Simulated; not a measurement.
An input:

```yaml
crystal:
  lattice:
    - [3.5561502319, 0.0, 0.0]
    - [-1.778075116, 3.0797164404, 0.0]
    - [0.0, 0.0, 11.6143866573]
  atoms:
    - { symbol: Cm, position: [0.0, 0.0, 0.0], spin: 7.0 }
    - { symbol: Cm, position: [0.0, 0.0, 0.5], spin: 7.0 }
    - { symbol: Cm, position: [0.3333333333, 0.6666666667, 0.25], spin: 7.0 }
    - { symbol: Cm, position: [0.6666666667, 0.3333333333, 0.75], spin: 7.0 }
hamiltonian:
  xc: lda
  pseudopotentials:
    kind: paw
    paw:
      Cm: "pseudopotentials/Cm.paw"
basis:
  ecutwfc: 420
  fft_grid_basis: typed
kpoints:
  mp_grid: { grid: [10, 10, 3], shift: [0, 0, 0] }
magnetization:
  spin_polarized: true
scf:
  occupations: { method: fermi_dirac, width: 0.05 }
relax:
  max_steps: 60
  f_tol: 0.01
  cell: { fix: [volume] }
```

Terminal output

```
Warning: the record states the generating functional pbe (its physics header spells it `PBE`), which answers neither for hamiltonian.xc's functional nor for the lda family's — results may be inconsistent (PPs are generated against a specific XC)
Engine: dft, aarch64-unknown-linux-gnu
Pseudopotentials: kind: paw
Pseudopotential: Cm, paw, valence charge 18, recommended cutoff 420 eV (normal) 
Functional definition: SPW92
  exchange = slater_x
  correlation = pw_c
Crystal: 4 atoms, lattice volume = 127.200 Å³
Basis set: ecut = 420 eV, 2445 PW (Γ)
Bands: 60, of which v1, the nominal top of the filled ones, is band 36 counted from 1 (35 counted from 0)
Symmetry: 24 space group operations
Space group: P63/mmc (ITA 194), of the structure as read, at distance tolerance 5.0e-5 Å
Magnetic group: BNS 194.263 (UNI 1493), of the structure as read, at distance tolerance 5.0e-5 Å
k-points: 28 of 300
Non-local potential: Cm, projectors of the file, l = 0: 3, l = 1: 2, l = 2: 2, l = 3: 3
PAW form: soft (Blöchl's): semilocal exchange-correlation on the pseudo side does not see the compensation charge
PAW frozen core: Cm, regenerated for the run's functional, and the local potential with it (the file was generated under x = pbe(κ = 0.804, μ = 0.2195149727645171), c = pbe(β = 0.06672455060314922))
PAW one-centre angular grid: Cm, 590 points (default); XC on 64 Gauss nodes
Initial density: superposition of atomic densities (chi_scale 0.1, normalization cell)
Starting moments: Σ|m| = 28 μB on 4 of 4 sites
Initial wavefunctions: pseudopotential atomic-orbital guess
Functional: x = slater, c = lda
iter 1 solved again at ethr=5.66e-4 eV; its pass at ethr=3.10e-3 eV (dr2=4.07e-1 eV) is discarded
SCF iter   1: F=—  HF=-63126.024456 eV  |F-HF|=—  |Δ(HF+E_count)|=         —  Δρ=1.51e-2 (↑1.51e-2 ↓5.31e-3)  dr2=4.08e-1  dr2_m=7.10e-2  M=27.932 μB ∫|m|=27.932 μB  β_m=0.30  ethr=5.66e-4  ⟨swp⟩=1.2  Hψ=13965  notcnv=0
Mixer restart at iter 1: flushing history
spin=Collinear: Kerker preconditioning applied to the charge; magnetization (m = ρ↑ − ρ↓) channel mixes plain (no charge-response kernel on spin).
SCF iter   2: F=—  HF=-63125.935762 eV  |F-HF|=—  |Δ(HF+E_count)|=   8.87e-2  Δρ=9.74e-3 (↑9.74e-3 ↓3.96e-3)  dr2=2.02e-1  dr2_m=2.81e-2  M=27.963 μB ∫|m|=27.963 μB  β_m=0.60  ethr=5.66e-4  ⟨swp⟩=1.5  Hψ=4312  notcnv=0
SCF iter   3: F=—  HF=-63125.836770 eV  |F-HF|=—  |Δ(HF+E_count)|=   9.90e-2  Δρ=1.21e-3 (↑1.21e-3 ↓1.14e-3)  dr2=6.72e-3  dr2_m=1.22e-4  M=27.992 μB ∫|m|=27.992 μB  β_m=0.72  ethr=2.81e-4  ⟨swp⟩=2.5  Hψ=6121  notcnv=0
SCF iter   4: F=—  HF=-63125.849579 eV  |F-HF|=—  |Δ(HF+E_count)|=   1.28e-2  Δρ=1.51e-3 (↑7.00e-4 ↓1.51e-3)  dr2=3.72e-3  dr2_m=3.60e-4  M=27.944 μB ∫|m|=27.944 μB  β_m=0.86  ethr=9.33e-6  ⟨swp⟩=2.0  Hψ=5782  notcnv=0
...
WARN: an SCF from antiferromagnetic starting moments (-7.00, -7.00, 7.00, 7.00 Bohr magnetons, atom by atom) was not made, by what the run has read of turns of its moments that order reads lower: the deck asks for what bars it, or types moments that do (magnetization.spin_polarized, in the input reference, names some of the keys), or the run goes by scf.lower_state_search: light, the default, which as a rule tries one only behind a close that has lost an order of both signs, or on which an open d or half-filled 4f shell of a PAW file has lost a moment that was set nearer to Hund's than to what is left; or, under a Hubbard U, one that names an f shell that the input leaves bare beside given moments, or a larger moment for a shell of low spin that is given one. standard, with a start from the atoms, tries one behind each close (in a relaxation, ahead of its steps or at their end). To set out from that order, type those moments (crystal.atoms[].spin; where shells were raised to Hund's moment, beside crystal.symmetry.detect: false) under scf.lower_state_search: light. The bands of the close that named these starting moments, or of the one ahead of a search that led to it (under cold or Methfessel-Paxton smearing those of the Gaussian ahead of it) read a cost of -157.40 meV for the turn to them, carried on from a small turn
SCF converged after 7 iterations
Magnetization: 27.8269 μB (49.9135 up, 22.0865 down)
Absolute magnetization: 27.8269 μB (∫|ρ↑−ρ↓|, with the PAW one-centre terms)
Spin contamination: 0.1291 ħ² per cell (⟨S²⟩ above its minimum at these occupations)
Per-site moments (μB) at R_I (Å): [(6.769544281341766, 1.462401415945542), (6.769544281341766, 1.4624014159455416), (6.787830174709538, 1.462401415945542), (6.787830174709537, 1.4624014159455416)]
Free energy (F): -63125.868906 eV
Harris-Foulkes:  -63125.868906 eV  (|F-HF|=7.28e-12)
Internal energy: -63125.787834 eV  (E = F + TS)
E sigma→0 (E₀):  -63125.828370 eV
Entropy (-TS):   -0.081072 eV (-20.268 meV/atom)
Fermi energy:    14.391505 eV
--- Per-component energies (eV) ---
  E_band       = 56.362656
  E_kinetic    = 1426.185314
  E_local      = -7228.192287  (includes V_loc(G=0)·N_el)
  E_nonlocal   = 3159.372767
  E_hartree    = 2699.665300
  E_xc         = -694.904205
  E_vxc        = -762.871826  (∫ρ·V_xc dr)
  E_paw        = -53982.973100  (= ΣΔE_a)
  E_vpaw       = -1937.461740  (= ΣTr[D̂ρ^β])
  E_aug_tail   = 0.000007  (compensation charges beyond the density's cutoff)
  E_ewald      = -8506.339559
  E_core_change = 1.397930  (= ΣΔE_core)
  E_smearing   = -0.081072  (= −TS)
  E_closure    = 0.000000  (closes the sum)
  Σ components = -63125.868906   (vs F -63125.868906, Δ=0.00e0)
--- Forces (eV/Å), atoms counted from 1 ---
  atom   1  Cm     0.00000000    -0.00000000     0.00000000
  atom   2  Cm    -0.00000000     0.00000000    -0.00000000
  atom   3  Cm    -0.00000000     0.00000000     0.00000000
  atom   4  Cm     0.00000000    -0.00000000    -0.00000000
  max |Σ_I F_I| component: 2.31e-18 eV/Å
--- Stress (GPa, compression-positive) ---
       -6.777865      -0.000000      -0.000000
       -0.000000      -6.777865      -0.000000
       -0.000000      -0.000000      -6.775638
  P = ⅓ Tr σ = -6.7771 GPa (-67.771 kbar)
--- Relaxed structure (3 steps of the walk, 3 accepted, 1 SCFs on fresh bases) ---
  F+E_penalty+E_count = -63125.86890582 eV   max|allowed force component| = 3.807e-17 eV/Å   (the final SCF, on the basis selected at the relaxed cell)
  cell:  # Å, volume = 127.2000 Å³
    - [3.5671973078491264, 2.8957267350270398e-11, 5.833198487947728e-33]
    - [-1.783598653949641, 3.0892834888943237, -5.4424482819649774e-33]
    - [1.9051226261881732e-32, -9.525613130940866e-33, 11.542562011557546]
  atoms:
    - { symbol: Cm, position: [-5.060626251308404e-35, -7.751852179865043e-35, 4.118046071574423e-84] }
    - { symbol: Cm, position: [-5.677133114639522e-35, -8.533551559346233e-35, 0.5] }
    - { symbol: Cm, position: [0.33333333333333337, 0.6666666666666669, 0.25] }
    - { symbol: Cm, position: [0.6666666666666669, 0.3333333333333333, 0.7499999999999999] }
```

The f occupation was not exhaustively searched.

The run behind this (4 atoms in its input) needed 47 s (wall time) on 4 threads (processor not recorded). The program was a development build.
